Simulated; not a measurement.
Mulliken charges of C3H4O2 (`O=CCC=O`) from ωB97M-V/def2-TZVPP (PBE0-D4/def2-TZVP geometry).

| atom | x (Å) | y (Å) | z (Å) | charge (e) |
| --- | --- | --- | --- | --- |
| O1 | 0.682 | -0.445 | 1.857 | -0.267 |
| C2 | 1.030 | -0.128 | 0.753 | 0.098 |
| C3 | 0.163 | -0.325 | -0.464 | -0.076 |
| C4 | -1.130 | 0.453 | -0.324 | 0.082 |
| O5 | -1.584 | 1.142 | -1.190 | -0.252 |
| H6 | 2.011 | 0.359 | 0.580 | 0.096 |
| H7 | -0.115 | -1.386 | -0.494 | 0.119 |
| H8 | 0.662 | -0.050 | -1.392 | 0.094 |
| H9 | -1.632 | 0.334 | 0.656 | 0.106 |

**Question.** By hand: the dipole of these point charges (1 e Å = 4.8032 D).

**Answer.** Σ q r = (0.282, -0.219, -0.178) e Å, of length 0.399 e Å = 1.92 D.

**Question.** How does the dipole of the full density compare? (An estimate is asked.)

**Answer.** The program gave: (0.329, -0.224, -0.167) e Å, 2.07 D; the point charges give 0.93 times that, at 5° from its direction.

Point charges leave out the atoms' own dipoles, such as those of lone pairs, and Mulliken's split depends on the basis, so the close match here is no proof of good charges.

Wall-clock times of runs on this molecule (9 atoms): PBE0-D4/def2-TZVPP single point, 5.5 s; B97M-V/def2-TZVPP single point, 12 s; wB97M-V/def2-TZVPP single point, 15 s; PBE0-D4/def2-TZVP relaxation, 2.1 min; PBE0-D4/def2-TZVP vibrational analysis, 5.7 min. They ran on 2 threads (processor not recorded). The program was a development build.
